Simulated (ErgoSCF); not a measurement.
# One shape, several levels: PH3S (SMILES PS)

We compute a comparison of 6 runs (HF/STO-3G, HF/3-21G, B3P86(VWN5)/6-31G, B3LYP/6-31G*, BP86/6-31G*, PBE0/def2-SVP) of PH3S. 

Program for the calculation: ErgoSCF 3.8.

3 further runs of the same task are left out: 1 that didn't finish, 2 set aside as unsound or not needed.

**1. The structure to begin with**

The species is PH3S (5 atoms), meant as a singlet with charge 0. SMILES: `PS`. Geometry: relaxed at GFN2-xTB. This is one conformer, not always the lowest.

Bond lengths: P1–S2 2.089 Å, P1–H3 1.396 Å, P1–H4 1.396 Å, S2–H5 1.331 Å. Angles: P1–S2–H5 95.2°, S2–P1–H3 95.9°, S2–P1–H4 95.9°, H3–P1–H4 92.0°.

**2. A single-point energy at HF/STO-3G (run 1)**

File molecule.xyz:

```xyz
5
H3PS
P     -0.491890    -0.474610     0.436120
S      0.767680     0.938370    -0.446980
H      0.270100    -1.588430     0.080650
H     -1.328280    -0.633800    -0.670440
H      0.782390     1.758470     0.600650
```

File ergo.in:

```
set_nthreads(1)
molecule "molecule.xyz"
scf.use_diagonalization = 1
tmpdir = "."
basis = "STO-3G"
scf.output_mulliken_pop = 1
scf.max_number_of_iterations = 120
run "HF"
```

The basis set STO-3G is read from a file made from the Basis Set Exchange's data (not shown).

Command:

```sh
$ ergo ergo.in
```

The program printed:

```text
[...]
INSC SCF_general constructor, number of basis functions: 21
[...]
INSC Energy   1 =       -681.43786161431
[...]
INDE E_LUMO =          0.36997843192
[...]
INSC Energy  10 =       -731.82214277804  ( diff      0.000000000000341 )
[...]
RESC CONVERGED after  10 iterations.
RESC FINAL ENERGY:       -731.82214277804
[...]
INSC SCF: dipole_moment_x [atomic units] =      -0.14745465
INSC SCF: dipole_moment_y [atomic units] =      -0.12112857
INSC SCF: dipole_moment_z [atomic units] =       0.16653562
[...]
```

Wall time 1.1 s (1 thread of Arm Neoverse V1, shared host); peak memory 0.26 GiB.

**3. A single-point energy at HF/3-21G (run 2)**

File ergo.in:

```
set_nthreads(1)
molecule_inline Angstrom
P       -0.491890      -0.474610       0.436120
S        0.767680       0.938370      -0.446980
H        0.270100      -1.588430       0.080650
H       -1.328280      -0.633800      -0.670440
H        0.782390       1.758470       0.600650
EOF
scf.max_number_of_iterations = 120
scf.use_diagonalization = 1
basis = "3-21G"
tmpdir = "."
scf.output_mulliken_pop = 1
run "HF"
```

The basis set 3-21G is read from a file made from the Basis Set Exchange's data (not shown).

Command:

```sh
$ ergo ergo.in
```

The program printed:

```text
[...]
INSC SCF_general constructor, number of basis functions: 32
[...]
INSC Energy   1 =       -522.41652765735
[...]
INDE E_LUMO =          0.11698736183
[...]
INSC Energy  13 =       -736.26116156389  ( diff      0.000000000001478 )
[...]
RESC CONVERGED after  13 iterations.
RESC FINAL ENERGY:       -736.26116156389
[...]
INSC SCF: dipole_moment_x [atomic units] =      -0.26892294
INSC SCF: dipole_moment_y [atomic units] =      -0.26254927
INSC SCF: dipole_moment_z [atomic units] =       0.25194240
[...]
```

Run time: 1.4 s. Hardware: 1 thread of Arm Neoverse V1, shared host; peak memory 0.26 GiB.

Runs 3 to 5 aren't shown in full; the table further down has their settings and results.

**4. The energy at PBE0/def2-SVP (run 6)**

File mol.xyz:

```xyz
5
H3PS
P     -0.491890    -0.474610     0.436120
S      0.767680     0.938370    -0.446980
H      0.270100    -1.588430     0.080650
H     -1.328280    -0.633800    -0.670440
H      0.782390     1.758470     0.600650
```

File ergo.in:

```
# PBE0 on H3PS
set_nthreads(1)
molecule "mol.xyz"
scf.use_diagonalization = 1
scf.output_mulliken_pop = 1
XC.radint = 1e-11
XC.sparse_mode = 0
scf.max_number_of_iterations = 120
basis = "def2-SVP"
tmpdir = "."
XC.angint = 41
run "PBE0"
```

The basis set def2-SVP is read from a file made from the Basis Set Exchange's data (not shown).

Command:

```sh
$ ergo < ergo.in
```

The program printed:

```text
[...]
INDF Weighted mixed functional:
[...]
INSC Energy   1 =       -382.78787016323
[...]
INDE E_LUMO =          0.00670622971
[...]
INSC Energy  15 =       -740.83915144885  ( diff     -0.000000000001819 )
[...]
RESC CONVERGED after  15 iterations.
RESC FINAL ENERGY:       -740.83915144885
[...]
INSC SCF: dipole_moment_x [atomic units] =      -0.12745747
INSC SCF: dipole_moment_y [atomic units] =      -0.11520000
INSC SCF: dipole_moment_z [atomic units] =       0.13452438
[...]
```

It took 9 s on 1 thread of Arm Neoverse V1, shared host; peak memory 0.26 GiB.

**5. The series**

```csv
run,level,solver,iteration cap,energy (Eh),dipole moment (D),wall time
1,HF/STO-3G,diagonalisation,120,-731.822143,0.64,1.1 s
2,HF/3-21G,diagonalisation,120,-736.261162,1.15,1.4 s
3,B3P86(VWN5)/6-31G,purification,150,-741.220416,0.87,4.8 s
4,B3LYP/6-31G* (spherical functions),diagonalisation,120,-741.334466,0.72,9.3 s
5,BP86/6-31G* (spherical functions),diagonalisation,120,-741.374719,0.65,9 s
6,PBE0/def2-SVP,diagonalisation,120,-740.839151,0.55,9 s
```

**6. Summary of results**

```
            quantity          value
 run 6: total energy  -740.83915 Eh
run 6: dipole moment         0.55 D
```

What this shows: The dipole moment (its size) runs from 0.55 D (PBE0/def2-SVP) to 1.15 D (HF/3-21G). The two ends differ in method and basis. Totals of different functionals can't be ranked against each other. In run 1 the basis is minimal, so the values are rough. All runs together took 35 s, the longest 9.3 s.
